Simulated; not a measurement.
Molecule: 1,1,1,2-tetrafluoroethane, C2H2F4 (charge 0, singlet). SMILES: C(F)(F)(F)CF
Geometry: optimised at B3LYP-D3(BJ)/def2-TZVP.

Wanted: enthalpy of formation at 298 K, in kcal/mol. Terms: no spin-orbit coupling; UHF or UKS for open shells; six Cartesian d functions in 6-31G* and its kin unless marked 5d; non-relativistic; valence correlation only; no dispersion term unless named. Basis-set limits of correlation are two-point, X^-3; Hartree-Fock from the larger set. Ab initio and DFT rows: single points at B3LYP-D3(BJ) geometries, with unscaled harmonic terms from B3LYP/6-31G* at its own minima, enthalpies of formation by atomisation with measured atoms.

```
species     coefficient  E at B3LYP/6-31G*, Eh  E at wB97M-V/def2-TZVPD, Eh  H(298 K) - E, kcal/mol
----------  -----------  ------------------------------  ------------------------------------  ----------------------
FCC(F)(F)F           +1                      -476.77081                            -476.88275                   32.73
C atom               -2                       -37.84628                             -37.84643                       -
F atom               -4                       -99.71553                             -99.74647                       -
H atom               -2                        -0.50027                              -0.49411                       -
```

The atoms take no thermal term, since their enthalpies of formation at 0 K are used: the result is the sum of coefficient times E, plus the molecule's thermal term, plus number times (enthalpy of formation minus H(298) - H(0)) over the atoms. Measured values of the atoms (G2/97 table in ASE), kcal/mol:

| atom | number | enthalpy of formation of the gas at 0 K | H(298) - H(0) of the element's standard state |
|---|---|---|---|
| C | 2 | 169.98 | 0.25 |
| F | 4 | 18.47 | 1.05 |
| H | 2 | 51.63 | 1.01 |

Coupled cluster is a level with limits of its own, used here on species with T1 under 0.025 (0.045 for open shells) and stable references: CCSD(T)/CBS(aug-cc-pVTZ,aug-cc-pVQZ). Value to compare with, CCSD(T)/CBS(aug-cc-pVTZ,aug-cc-pVQZ): -219.1 kcal/mol. 1 Eh = 627.5095 kcal/mol.

### Question
Work the quantity out at each level, and compare with CCSD(T)/CBS(aug-cc-pVTZ,aug-cc-pVQZ).

### Answer

- B3LYP/6-31G*: the sum of coefficient times E is -1.21559 Eh, or -762.79 kcal/mol; the thermal terms add 32.73; the atoms' measured terms add 510.38. Result: -219.7 kcal/mol. Its difference against CCSD(T)/CBS(aug-cc-pVTZ,aug-cc-pVQZ) is -0.6 kcal/mol.
- wB97M-V/def2-TZVPD: the sum of coefficient times E is -1.21579 Eh, or -762.92 kcal/mol; the thermal terms add 32.73; the atoms' measured terms add 510.38. Result: -219.8 kcal/mol. Its difference against CCSD(T)/CBS(aug-cc-pVTZ,aug-cc-pVQZ) is -0.7 kcal/mol.
